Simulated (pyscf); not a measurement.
HO–Hf(OH)(OH)–OH -> H₂O + O=Hf(OH)–OH, an elimination (singlet surface; Hf–O, H–O broken, H–O formed). PySCF, gas phase, ωB97X-D3(BJ)/def2-SVP geometries. Energies in eV from the reactant's lowest minimum found.

Small-basis levels: PySCF, no dispersion term, spherical d functions. AM1 to PM7: differences of heats of formation from MOPAC, which are fitted to 298 K values and so differ in kind from electronic energies by zero-point and thermal terms. GFN2-xTB: tblite. Cost: rough CPU time at the saddle relative to B3LYP/6-31G*+LANL2DZ, from one job on a shared machine.

```csv
level,barrier,reaction energy,cost
MP2/6-31G*+LANL2DZ,1.99,+3.31,0.2
SVWN5/6-31G*+LANL2DZ,1.50,+3.54,1
BP86/6-31G*+LANL2DZ,?,+3.03,2
B3LYP/6-311+G**+LANL2DZ,?,+3.40,2
PBE/def2-SVP,1.76,+3.41,2
GFN2-xTB,1.20,+2.68,–
PM7,2.51,+2.34,–
ωB97M-D3(BJ)/def2-TZVP,?,+3.48,–
```

Q: Complete the blanks.

A: 
- BP86/6-31G*+LANL2DZ, barrier: 1.60
- B3LYP/6-311+G**+LANL2DZ, barrier: 2.26
- ωB97M-D3(BJ)/def2-TZVP, barrier: 2.17

Against the last row the barrier runs from -0.97 (GFN2-xTB) to +0.34 eV (PM7). ωB97M-D3(BJ)/def2-TZVP has limits of its own. On the product side the descent ends in an adduct with a Hf–O contact, 1.54 eV under the separated species and 0.13 eV under the saddle at ωB97X-D3(BJ)/def2-TZVP. At ωB97M-D3(BJ) the saddle lies under the separated products, which points to a path from their complex (located at ωB97X-D3(BJ) alone), and parting the products costs more than the saddle. What is counted as broken (Hf–O) persists as a longer contact in the product adduct; parting that adduct is a step of its own. At the saddle there is also a short H–Hf contact that neither side keeps. One saddle was located; it need not be the lowest between these sides. In the def2 sets elements past Kr carry core potentials, without spin-orbit coupling.
